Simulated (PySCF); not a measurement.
Q: Write a Z-matrix for `ClC[C@H]1CCO1` as optimised with GFN2-xTB.

A: 
Z-matrix in Å and degrees, rows numbered from 1:
```
Cl
C   1  1.7773
C   2  1.5197  1  109.62
C   3  1.5337  2  116.02  1    71.15
C   4  1.5307  3   84.80  2   114.41
O   3  1.4309  2  111.49  1   173.92
H   2  1.0901  1  107.85  3   120.63
H   2  1.0896  1  107.98  3  -120.68
H   3  1.0961  2  110.05  1   -61.89
H   4  1.0865  3  114.58  2    -1.21
H   4  1.0856  3  115.01  2  -129.95
H   5  1.0930  4  115.87  3  -114.54
H   5  1.0926  4  115.74  3   115.03
```

O6 (cyclic ether oxygen) is bent (angle 92.4°). The 4-membered ring C3–C4–C5–O6 has internal angles of 84.8° to 92.4° (sum 360°, against 360° for a flat polygon); it is planar, 0.00 Å rms from its mean plane, widest ring torsion 0°.

The geometry is computed with GFN2-xTB (gas phase).

Point group: C1 (no symmetry element, even within 0.4 Å). Not checked by GFN2-xTB frequencies. One conformer, not necessarily the lowest (Cl1–C2–C3–C4 71°).

Timing: the TDDFT B3LYP/def2-SVPD run behind this (13 atoms in its input) needed 22 s of wall time on one thread of Arm Neoverse V2, with a peak memory of 0.74 GiB. The host was shared with other jobs.
